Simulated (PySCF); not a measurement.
Point groups of optimised structures. Method: PBE0-D3(BJ)/def2-SVP geometry optimisation, gas phase (PySCF). The symmetry is that of the one conformer found, every atom within 0.08 Å of its image; none is proved a minimum here.

Question: `N#[N+][O-]`: symmetry, top, dipole?

Answer: C∞v; linear; symmetry number 1; dipole 0.02 D.

Question: What symmetry has `O` (H2O)?

Answer: C2v; asymmetric top; symmetry number 2; 4 operations, which sort the 3 atoms into 2 sets; dipole 2.03 D, along b, the twofold axis.

Question: What symmetry has 3-tert-butylthiophene, `CC(C)(C)c1cscc1`?

Answer: Cs; asymmetric top; symmetry number 1; 2 operations, which sort the 21 atoms into 16 sets; dipole 0.84 D, in the ab plane, which is the mirror.

Question: `[CH2:1]=[CH:2][SiH2:3][C:4]#[C:5][SiH3:6]` with C1–C2–Si3–C4 -124°: symmetry, top, dipole?

Answer: C1; near-prolate asymmetric top; symmetry number 1; this conformer is chiral (no improper operation); dipole 0.90 D; A, B, C = 6924, 711.7, 667.8 MHz.

Question: `[O:1]=[C:2]1[O:3][CH2:4][C@H:5]([F:6])[O:7]1` with O1–C2–O3–C4 175°, C2–O3–C4–C5 15°, O3–C4–C5–F6 97°, C4–C5–O7–C2 19°: symmetry, top, dipole?

Answer: C1; asymmetric top; symmetry number 1; this conformer is chiral (no improper operation); dipole 4.72 D; A, B, C = 5598, 2446, 1968 MHz.

Cost: 5 timed runs behind this (PBE0-D3(BJ)/def2-SVP geometry optimisation; inputs of 3 to 21 atoms) took 0.98 s to 2.3 min of wall time each (median 51 s), on one thread of Arm Neoverse V1 (where recorded). Some hosts were shared with other jobs.
